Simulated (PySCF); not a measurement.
# doublet [SiO2]+ at 3 levels

Wanted: a comparison of 3 runs (UB3LYP/6-31G*, UM06-2X/cc-pVTZ, UTPSS/cc-pVTZ) of doublet [SiO2]+. 

The results are computed with PySCF 2.14.0.

4 further runs of the same task are left out: 4 set aside as unsound or not needed.

**1. The molecule**

The species is [SiO2]+ (3 atoms), meant as a doublet with charge +1. SMILES of the parent species: `O=[Si]=O`. The shape is that of a GFN2-xTB optimisation. That shape belongs to the parent species and isn't relaxed for this state.

Bond lengths: O1–Si2 1.491 Å, Si2–O3 1.491 Å. Angles: O1–Si2–O3 179.9°.

**2. A single-point energy at UB3LYP/6-31G(d) (spherical functions) (run 1)**

File calc.py:

```python
from pyscf import gto, dft

mol = gto.M(
    atom=[
    ('O', (0.691230, 1.217290, 0.513740)),
    ('Si', (-0.000730, 0.000440, -0.000160)),
    ('O', (-0.690510, -1.217740, -0.513580)),
],
    spin=1,
    verbose=4,
    max_memory=1860,
    charge=1,
    basis='6-31g*',
)

mf = dft.UKS(mol)
mf.xc = 'b3lyp'
mf.grids.level = 5
mf.conv_tol = 1e-10
mf.kernel()
if not mf.converged:
    mf = mf.newton().run(mf.mo_coeff, mf.mo_occ)

energy = mf.e_tot
print(f'total energy: {energy:.8f} hartree')
```

Command:

```console
OMP_NUM_THREADS=1 python calc.py
```

Log:

```text
PySCF version 2.14.0

[INPUT] num. atoms = 3
[INPUT] num. electrons = 29
[INPUT] charge = 1
[INPUT] spin (= nelec alpha-beta = 2S) = 1
[INPUT] symmetry False subgroup None
[INPUT] Mole.unit = angstrom
[INPUT] Symbol           X                Y                Z      unit          X                Y                Z       unit  Magmom
[INPUT]  1 O      0.691230000000   1.217290000000   0.513740000000 AA    1.306235389083   2.300344714172   0.970827899234 Bohr   0.0
[INPUT]  2 Si    -0.000730000000   0.000440000000  -0.000160000000 AA   -0.001379500071   0.000831479495  -0.000302356180 Bohr   0.0
[INPUT]  3 O     -0.690510000000  -1.217740000000  -0.513580000000 AA   -1.304874786273  -2.301195090928  -0.970525543054 Bohr   0.0

nuclear repulsion = 90.84965725506
number of shells = 20
number of NR pGTOs = 105
number of NR cGTOs = 46
basis = 6-31g*
ecp = {}

[... 33 lines left out ...]
WARN: beta  nocc = 14  HOMO -0.459660833978564 >= LUMO -0.459660771237702
[... 1 line left out ...]
WARN: HOMO -0.459660771237704 >= LUMO -0.459660771237702
[... 46 lines left out ...]
converged SCF energy = -439.468215274882  <S^2> = 0.78638052  2S+1 = 2.0360555
total energy: -439.46821527 hartree
```

Wall time 6.9 s (1 thread of Arm Neoverse V2, shared host); peak memory 0.27 GiB.

**3. The energy at UM06-2X/cc-pVTZ (run 2)**

File input.xyz:

```xyz
3

O      0.691230     1.217290     0.513740
Si    -0.000730     0.000440    -0.000160
O     -0.690510    -1.217740    -0.513580
```

File calc.py:

```python
from pyscf import gto, dft

mol = gto.M(
    atom='input.xyz',
    spin=1,
    verbose=3,
    max_memory=1860,
    charge=1,
    basis='cc-pvtz',
)

mf = dft.UKS(mol)
mf.xc = 'm06-2x'
mf.grids.level = 5
mf.conv_tol = 1e-10
mf.kernel()
if not mf.converged:
    mf = mf.newton().run(mf.mo_coeff, mf.mo_occ)

e_tot = mf.e_tot
print(f'total energy: {e_tot:.8f} hartree')
```

Command:

```console
OMP_NUM_THREADS=1 python calc.py
```

Log:

```text
WARN: HOMO -0.484122668076745 >= LUMO -0.484122668076743

converged SCF energy = -439.468794230137  <S^2> = 0.82440718  2S+1 = 2.0730723
total energy: -439.46879423 hartree
```

Wall time 45 s (1 thread of Arm Neoverse V2, shared host); peak memory 0.51 GiB.

**4. The energy at UTPSS/cc-pVTZ (run 3)**

File mol.xyz:

```xyz
3

O      0.691230     1.217290     0.513740
Si    -0.000730     0.000440    -0.000160
O     -0.690510    -1.217740    -0.513580
```

File input.py:

```python
from pyscf import gto, dft

system = gto.M(
    atom='mol.xyz',
    verbose=3,
    spin=1,
    charge=1,
    max_memory=1860,
    basis='cc-pvtz',
)

ks = dft.UKS(system)
ks.xc = 'tpss'
ks.conv_tol = 1e-10
ks.grids.level = 5
ks.kernel()
if not ks.converged:
    ks = ks.newton().run(ks.mo_coeff, ks.mo_occ)

e_tot = ks.e_tot
print('E = %.10f Eh' % e_tot)
```

Command:

```console
OMP_NUM_THREADS=1 python input.py
```

Log:

```text
converged SCF energy = -439.602704903053  <S^2> = 0.76797218  2S+1 = 2.0178922
E = -439.6027049031 Eh
```

It took 40 s on 1 thread of Arm Neoverse V2, shared host; peak memory 0.51 GiB.

**5. All runs side by side**

| run | level | energy (Eh) | HOMO energy (eV) | LUMO energy (eV) | ⟨S²⟩ | wall time |
| --- | --- | --- | --- | --- | --- | --- |
| 1 | UB3LYP/6-31G* (spherical functions) | -439.468215 | -17.83 | -15.39 | 0.786 | 6.9 s |
| 2 | UM06-2X/cc-pVTZ | -439.468794 | -18.96 | -14.32 | 0.824 | 45 s |
| 3 | UTPSS/cc-pVTZ | -439.602705 | -16.72 | -16.07 | 0.768 | 40 s |

**6. Results**

```
                                 quantity          value
                      run 3: total energy  -439.60270 Eh
run 3: HOMO energy (highest over α and β)      -16.72 eV
 run 3: LUMO energy (lowest over α and β)      -16.07 eV
                              run 3: ⟨S²⟩          0.768
```

In words: Totals of different functionals can't be ranked against each other. All runs together took 91 s, the longest 45 s.
